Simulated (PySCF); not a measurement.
Isomers of C4H7N, mass 69.058 u with the commonest isotopes. Method used: PySCF 2.14.0, PBE0-D3(BJ)/def2-SVP geometry optimisation, gas phase. One conformer each, none proved a minimum here; rigid rotors.

Question: Order these by out-of-plane moment Σ m c² = (Ia + Ib − Ic)/2, largest first.
A. `[CH:1]1=[N:2][CH2:3][CH2:4][CH2:5]1` with C1–N2–C3–C4 -12°, N2–C3–C4–C5 19°, C3–C4–C5–C1 -18°, N2–C1–C5–C4 12° (1-pyrroline)
B. `CC1=N[C@H]1C`
C. `[CH3:1][CH2:2][CH2:3][C:4]#[N:5]` with C1–C2–C3–C4 180° (butanenitrile)

Answer: B (10.29 u·Å²), A (5.36 u·Å²), C (4.73 u·Å²).

Question: Order these by rotational constant A, largest first.
A. `C[C@H]1C(C)=N1`
B. `[CH3:1][CH2:2][CH2:3][C:4]#[N:5]` with C1–C2–C3–C4 180° (butanenitrile)
C. `[CH:1]1=[N:2][CH2:3][CH2:4][CH2:5]1` with C1–N2–C3–C4 -12°, N2–C3–C4–C5 19°, C3–C4–C5–C1 -18°, N2–C1–C5–C4 12°

Answer: B (23974 MHz), A (11425 MHz), C (7812 MHz).

Question: Order these by dipole moment, smallest first.
A. `[CH3:1][CH2:2][CH2:3][C:4]#[N:5]` with C1–C2–C3–C4 180° (butanenitrile)
B. `[CH:1]1=[N:2][CH2:3][CH2:4][CH2:5]1` with C1–N2–C3–C4 -12°, N2–C3–C4–C5 19°, C3–C4–C5–C1 -18°, N2–C1–C5–C4 12° (1-pyrroline)
C. `CC1=N[C@H]1C`

Answer: B (2.10 D), C (2.62 D), A (4.04 D).

```
      SMILES  point group  Ia (u·Å²)  Ib (u·Å²)  Ic (u·Å²)      κ  μa (D)  μb (D)  μc (D)
      CCCC#N           Cs      21.08     223.27     234.90  -0.99    3.90    1.06    0.00
CC1=N[C@H]1C           C1      44.23     139.82     163.48  -0.87    0.98    2.35    0.63
    C1=NCCC1            –      64.69      67.82     121.79   0.80    2.09    0.12    0.20
```

Timing: 3 timed runs behind this (PBE0-D3(BJ)/def2-SVP geometry optimisation; inputs of 12 atoms) needed 13 to 32 s of wall time each, on one thread of Arm Neoverse V1 (where recorded). Some hosts were shared with other jobs, which can slow a run.
